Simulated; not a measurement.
System: hcp Ru. Method: PBE (PAW).

Run with plane-wave cutoff 500 eV, 20×14×1 k mesh (along the axes of the cell as run), Fermi–Dirac smearing 0.1 eV, scalar-relativistic PAW data made under PBE.

Question: Estimate the surface energy of the (10-10) face and work function of the (10-10) face that the calculation returns.

Answer: 
- surface energy of the (10-10) face: 2.98 J/m²
- work function of the (10-10) face: 4.78 eV

The slab of 12 atoms is relaxed and unreconstructed.

Static lattice: no zero-point or thermal effects.

Computing time: roughly 25 core-minutes.
